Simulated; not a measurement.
Job for the program: R-SVWN5/def2-TZVPPD on CH4O (SMILES CO) with ghost functions. Files ending in .json are basis or fitting sets from the Basis Set Exchange.

Input:
```yaml
crystal:
  periodic: [false, false, false]
  atoms:
    - {symbol: C, position_ang: [0.35853575, 0.16298579, -0.04924378]}
    - {symbol: O, position_ang: [0.30316989, -1.01430710, 0.74658696]}
    - {symbol: H, position_ang: [0.23727688, -0.05768253, -1.11469419]}
    - {symbol: H, position_ang: [1.34422351, 0.59901340, 0.10437426]}
    - {symbol: H, position_ang: [-0.39573701, 0.89756779, 0.25229461]}
    - {symbol: H, position_ang: [-0.56022166, -1.42439580, 0.63417151]}
basis:
  gaussian:
    orbitals: def2-TZVPPD.json
    ghost_atoms:
      - {symbol: Ge, position_ang: [-0.09412367, 0.07716543, 3.72297272]}
      - {symbol: H, position_ang: [0.10076402, -1.43928620, 3.83299942]}
      - {symbol: H, position_ang: [-1.32903427, 0.39246251, 2.86393033]}
      - {symbol: H, position_ang: [1.14780222, 0.74396510, 3.11996314]}
      - {symbol: H, position_ang: [-0.33330187, 0.65326507, 5.13292620]}
hamiltonian:
  xc: {name: SVWN5}
scf: {lower_state_search: off}
```

The head of its log:

```
Functional definition: SVWN5
[...]
these checks for a lower state are left out or cut short: stability, starts, cluster_reference, orbital_swaps, neighbouring_geometries, increment
integrals: 0.18 GiB planned
1170 factors; their error is unknown
mean field: 1.32 GiB planned
mean field evaluation 1: about -3117.3818 eV, gradient 6.2e1 eV
mean field evaluation 2: about -3095.4451 eV, gradient 1.2e2 eV
```

Q: What total energy does the run end on?

A: -114.8418 hartree.
